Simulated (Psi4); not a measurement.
**BF2 (SMILES F[B]F): UOMP2/cc-pVTZ (density fitting for correlation)**

Aim: the energy change on altering one bond length of BF2 at UOMP2/cc-pVTZ (density fitting for correlation), from 2 runs. 

Program for the calculation: Psi4 1.11.

3 further runs of the same task are left out: 3 set aside as unsound or not needed.

**1. The structure to begin with**

The species is BF2 (3 atoms), meant as a doublet with charge 0. As SMILES, `F[B]F`. The shape is that of a PBE0-D4/def2-TZVP optimisation.

Bond lengths: F1–B2 1.306 Å, B2–F3 1.306 Å. Angles: F1–B2–F3 121.1°.

**2. The energy at UOMP2/cc-pVTZ (density fitting for correlation)**

The input, calc.py:

```python
import psi4

psi4.set_memory(1600000000)
psi4.set_num_threads(1)
psi4.core.set_output_file('output.dat', False)

mol = psi4.geometry("""
0 2
F      0.96961847    -1.97344099     0.30235618
B      0.52723359     0.45447913     0.34260735
F     -1.51726111     1.39631863    -0.67009688
units au
symmetry c1
no_reorient
no_com
""")

psi4.set_options({
    'basis': 'cc-pVTZ',
    'reference': 'uhf',
    'puream': True,
    'e_convergence': 1e-09,
    'd_convergence': 1e-08,
    'scf_type': 'pk',
    'num_frozen_docc': 3,
    'maxiter': 100,
})

e, wfn = psi4.energy('omp2', return_wfn=True)
print(f'omp2 energy: {e:.10f} Eh')
for k, v in sorted(psi4.core.scalar_variables().items()):
    print(f'{k:45s} {v:18.10f}')
```

Launch:

```sh
$ python calc.py
```

output.dat:

```text
[...]
  Running in c1 symmetry.
[...]
  Nuclear repulsion =   55.302284354231013
[...]
  Multiplicity = 2
[...]
  Nalpha       = 12
  Nbeta        = 11
[...]
    Number of basis functions: 90
[...]
   @UHF iter   1:  -223.65270810230226   -8.36720e-01   4.39022e-03 ADIIS/DIIS
[...]
   @UHF iter  12:  -223.70742178606659   -1.03171e-11   6.56766e-09 DIIS
[...]
   @S^2 Observed:                7.521937109E-01
[...]
    Orbital Energies [Eh]
    ---------------------
    Alpha Occupied:
       1A    -26.337668     2A    -26.337646     3A     -7.749936
       4A     -1.671158     5A     -1.642765     6A     -0.843812
       7A     -0.791540     8A     -0.754035     9A     -0.732221
      10A     -0.676613    11A     -0.676531    12A     -0.413476
    Alpha Virtual:
      13A      0.102668    14A      0.204742    15A      0.208594
      16A      0.262861    17A      0.298584    18A      0.490628
      19A      0.520997    20A      0.561406    21A      0.667210
      22A      0.669966    23A      0.669994    24A      0.787877
      25A      1.015790    26A      1.033978    27A      1.046624
[...]
  @UHF Final Energy:  -223.70742178606659
   => Energetics <=
    Nuclear Repulsion Energy =             55.3022843542310127
    One-Electron Energy =                -421.3096518794117173
    Two-Electron Energy =                 142.2999457391141220
    Total Energy =                       -223.7074217860665897
  UHF NO Occupations:
  HONO-2 :   10  A 1.9995905
  HONO-1 :   11  A 1.9994544
[...]
 Multipole Moments:
 ------------------------------------------------------------------------------------
     Multipole            Electronic (a.u.)      Nuclear  (a.u.)        Total (a.u.)
 ------------------------------------------------------------------------------------
 L = 1.  Multiply by 2.5417464519 to convert [e a0] to [Debye]
 Dipole X            :          2.4448558           -2.2926158            0.1522400
 Dipole Y            :          3.0628007           -2.9217056            0.1410951
 Dipole Z            :          1.6966724           -1.5966296            0.1000428
 Magnitude           :                                                    0.2304201
[...]
	Warning: cc_lambda option is changed to TRUE
	For this residual convergence, default PCG convergence is:     1.00e-07
[...]
	DF-SCS-MP2 Total Energy (a.u.)     :  -224.25955925773349
	DF-SOS-MP2 Total Energy (a.u.)     :  -224.25044222966426
[...]
	DF-SCS-OMP2 Total Energy (a.u.)    :  -224.26615275744840
	DF-SOS-OMP2 Total Energy (a.u.)    :  -224.21332485487946
	DF-SCS(N)-OMP2 Total Energy (a.u.) :  -223.97709219910487
[...]
	DF-OMP2 Total Energy (a.u.)        :  -224.28594789902803
[...]
```

It took 43 s on 1 thread of Intel Xeon Platinum 8259CL at 2.50GHz (Skylake/Cascade Lake), shared host; peak memory 0.33 GiB.

**3. The distorted shape**

The input, bf2.xyz:

```xyz
3
BF2
F      0.583336    -1.429774     0.153609
B      0.279000     0.240500     0.181300
F     -0.802900     0.738900    -0.354600
```

The input, run.py:

```python
import numpy as np
from ase.calculators.psi4 import Psi4
from ase.io import read

atoms = read('bf2.xyz')
calc = Psi4(atoms=atoms, method='omp2', basis='cc-pVTZ', memory='1600MB', num_threads=1, charge=0, multiplicity=2, label='bf2', reference='uhf')
calc.psi4.set_options({'puream': True, 'e_convergence': 1e-09, 'd_convergence': 1e-08, 'scf_type': 'pk', 'num_frozen_docc': 3, 'maxiter': 100})
atoms.calc = calc

print(f'energy: {atoms.get_potential_energy():.6f} eV')
```

Launch:

```sh
$ python run.py
```

bf2.dat:

```text
[...]
  Running in c1 symmetry.
[...]
  Nuclear repulsion =   48.593030245616106
[...]
  Multiplicity = 2
[...]
  Nalpha       = 12
  Nbeta        = 11
[...]
    Number of basis functions: 90
[...]
   @UHF iter   1:  -223.54024537788240   -1.07208e+00   5.24214e-03 ADIIS/DIIS
[...]
   @UHF iter  15:  -223.63516972575010   -3.95062e-12   6.33763e-09 DIIS
[...]
   @S^2 Observed:                7.587581962E-01
[...]
    Orbital Energies [Eh]
    ---------------------
    Alpha Occupied:
       1A    -26.385617     2A    -26.268881     3A     -7.819769
       4A     -1.697708     5A     -1.524704     6A     -0.860271
       7A     -0.763894     8A     -0.744953     9A     -0.684434
      10A     -0.608890    11A     -0.606004    12A     -0.465525
    Alpha Virtual:
      13A      0.057618    14A      0.173422    15A      0.188999
      16A      0.253679    17A      0.280595    18A      0.359342
      19A      0.479490    20A      0.533408    21A      0.555156
      22A      0.634070    23A      0.681777    24A      0.742796
      25A      1.010293    26A      1.022771    27A      1.028273
[...]
  @UHF Final Energy:  -223.63516972575010
   => Energetics <=
    Nuclear Repulsion Energy =             48.5930302456161058
    One-Electron Energy =                -408.2591368971030761
    Two-Electron Energy =                 136.0309369257368814
    Total Energy =                       -223.6351697257501030
  UHF NO Occupations:
  HONO-2 :   10  A 1.9996748
  HONO-1 :   11  A 1.9962049
[...]
 Multipole Moments:
 ------------------------------------------------------------------------------------
     Multipole            Electronic (a.u.)      Nuclear  (a.u.)        Total (a.u.)
 ------------------------------------------------------------------------------------
 L = 1.  Multiply by 2.5417464519 to convert [e a0] to [Debye]
 Dipole X            :          0.0694052           -0.1226851           -0.0532800
 Dipole Y            :          1.1401819           -0.1848999            0.9552820
 Dipole Z            :          0.1710761           -0.0889242            0.0821520
 Magnitude           :                                                    0.9602871
[...]
	Warning: cc_lambda option is changed to TRUE
	For this residual convergence, default PCG convergence is:     1.00e-07
[...]
	DF-SCS-MP2 Total Energy (a.u.)     :  -224.19933014051722
	DF-SOS-MP2 Total Energy (a.u.)     :  -224.19039617418250
[...]
	DF-SCS-OMP2 Total Energy (a.u.)    :  -224.20874726024508
	DF-SOS-OMP2 Total Energy (a.u.)    :  -224.15429839678777
	DF-SCS(N)-OMP2 Total Energy (a.u.) :  -223.90901457560454
[...]
	DF-OMP2 Total Energy (a.u.)        :  -224.22884935046267
[...]
```

On the terminal:

```text
energy: -6101.577777 eV
```

Run time: 50 s. Hardware: 1 thread of Intel Xeon Platinum 8259CL at 2.50GHz (Skylake/Cascade Lake), shared host; peak memory 0.36 GiB.

**4. Results**

Level: UOMP2/cc-pVTZ (density fitting for correlation), 3 core orbitals frozen.

| quantity | value |
| --- | --- |
| first shape: total energy | -224.28595 Eh |
| first shape: HOMO energy (Hartree–Fock orbitals) (highest over α and β) | -11.25 eV |
| first shape: LUMO energy (Hartree–Fock orbitals) (lowest over α and β) | 1.89 eV |
| first shape: correlation energy (3 core orbitals frozen) | -578.5 mEh |
| first shape: ⟨S²⟩ of the reference determinant | 0.752 |
| distorted shape: total energy | -224.22885 Eh |
| distorted shape: HOMO energy (Hartree–Fock orbitals) (highest over α and β) | -12.67 eV |
| distorted shape: LUMO energy (Hartree–Fock orbitals) (lowest over α and β) | 0.70 eV |
| distorted shape: correlation energy (3 core orbitals frozen) | -593.7 mEh |
| distorted shape: ⟨S²⟩ of the reference determinant | 0.759 |
| energy change with the F1–B2 bond stretched from 1.306 to 1.698 Å | 1.554 eV |

What this shows: With the F1–B2 bond stretched from 1.306 to 1.698 Å the energy rises by 1.55 eV (150 kJ/mol). The first shape isn't relaxed at this level, so the change isn't measured from a minimum.
